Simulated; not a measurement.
# How far each method lies from UCCSDT(Q) for HGeC⁺, quintet

Geometry: that of the HGeC, quartet, kept fixed.

```xyz
3

Ge    0.0000   -0.0306    0.2699
C     0.0000    0.0546   -1.6749
H     0.0000    1.5546    0.5098
```

Basis cc-pVTZ. Correlated methods freeze the noble-gas cores and the filled d shells of p-block atoms, which leaves 8 electrons in 72 orbitals. R marks a restricted (for open shells ROHF) determinant, U an unrestricted one. Active spaces: valence = (8e, 9o) chosen from the atoms' valence shells. No spin–orbit coupling is included, and no scalar relativity.

Full CI isn't at hand for all of this; UCCSDT(Q) serves as the reference, and is uncertain by about the last step of the cluster series. The frozen core follows each run's orbitals, which can shift R against U totals by a few meV for light atoms and by up to 0.1 eV past Ca.

The UHF ⟨S²⟩ is 6.027. The T1 diagnostic (RCCSD) is 0.0493. The largest doubles amplitude (RCCSD) is 0.062. The T1 diagnostic (UCCSD) is 0.0418.

```
   level  E − E(RHF) (eV)
     UHF          -0.1663
    UMP2          -3.8072
   UCCSD          -4.6363
UCCSD(T)          -4.8267
```

Q: Estimate how far UCCSDT(Q) in cc-pVTZ lies from UCCSD(T). The table doesn't fix it; the size of (T) and the diagnostics are the guide.

A: UCCSDT(Q) in cc-pVTZ lies 55 meV below UCCSD(T), which is 29 % of the (T) step (-190 meV). T1 is raised, and the rest is a large part of (T). The miss exceeds 1 kcal/mol.

The other levels:

```json
{"level": "UCCSDT", "E − E(UCCSDT(Q)) (meV)": "10", "share of correlation (%)": "99.79", "wall time": "–"}
```

The correlation energy at UCCSDT(Q), counted from RHF, is -4.881 eV. That run took 5.5 s on 2 threads of AMD EPYC 7R13 with a shared H100 80 GB, shared host.

Run but not shown, since their state or frozen core can't be matched to the reference's or they repeat it: RHF, RMP2, RCCSD, RCCSD(T), BCCD(T), RCCSDT, RCCSDT(Q), CASSCF (valence space), NEVPT2 (valence space), MRCISD (valence space), MRCISD+Q (valence space).

Times hold each run's SCF and search for its determinant on a shared host, so for small cases they say little of a method's own cost; they ran on 1 thread of AMD EPYC 7R13.

Natural occupations of CASSCF (valence space) about the gap: 1.972 1.947 1.009 0.999 0.995 0.981 0.036 0.033 0.029; effectively unpaired electrons, Σ n²(2−n)², 4.03.
